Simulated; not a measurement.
System: BeH (charge +1, singlet). 
Structure (B3LYP-D3(BJ)/def2-TZVP minimum search):
```
Be
H 1 1.3221
```
Charge +1, spin multiplicity 1.

Wanted: vertical triplet-singlet gap (E(triplet) - E(singlet); each state is the SCF solution reached for its spin), in kJ/mol. Conventions: valence correlation only, UHF/UKS for unpaired electrons, spin-orbit terms neglected. Non-relativistic. Basis-set limits of correlation are two-point, X^-3; Hartree-Fock from the larger set.

```csv
level,program,vertical triplet-singlet gap (kJ/mol)
SVWN5/def2-TZVPD,unnamed code,420.3
```

Question: Estimate the value at CCSD(T)/CBS(def2-TZVPPD,def2-QZVPPD) as computed with an electronic-structure code.

Answer: 419.6 kJ/mol, so SVWN5/def2-TZVPD differs from it by 0.7 kJ/mol.
